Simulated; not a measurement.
The input, for the program:

```yaml
crystal:
  periodic: [false, false, false]
  atoms:
    - {symbol: Al, position_ang: [0.000000, 0.000000, 0.361819]}
    - {symbol: Li, position_ang: [0.000000, 0.000000, -1.788181]}
    - {symbol: H, position_ang: [0.000000, 1.307862, 1.314228]}
    - {symbol: H, position_ang: [0.000000, -1.307862, 1.314228]}
basis:
  gaussian: {orbitals: 6-31G}
hamiltonian: {xc: {name: PBE}}
correlation: {method: rpa, electrons: outside_noble_gas}
```

```sh
$ dft run in.yaml --threads 1 --pin off --events-out ev --progress --plain --max-ram 2393MiB
```

**Question.** Roughly how long does this take on 1 thread of AMD EPYC 9B14, shared host, and how much host memory?

**Answer.** 0.49 s wall and 0.1 GiB.

```
328 factors; integrals over basis functions are off by at most 1.5e-4 eV
mean field evaluation 1: about -6825.7747 eV, gradient 1.3e1 eV
mean field evaluation 2: about -6825.7700 eV, gradient 1.3e1 eV
mean field evaluation 4: about -6826.8581 eV, gradient 1.3e0 eV
mean field evaluation 8: about -6826.8739 eV, gradient 1.2e-2 eV
mean field evaluation 16: about -6826.8739 eV, gradient 7.8e-7 eV
mean field -6826.87385079 eV, -250.8829865953 hartree, gradient 7.8e-7 eV, S^2 0.000000; 0 other end points of the search recorded, 0 dependent functions left out
6 core orbitals not correlated: weight in the atoms' cores, before any rotation towards them, 1.000 or more for the frozen orbitals, at most 0.000 for the correlated occupied ones
reference -6814.22888869 eV, -250.4182928091 hartree; 3, 3 occupied and 17, 17 virtual orbitals, 328 factors
Total energy: -6817.26602635 eV, -250.5299055593 hartree
```
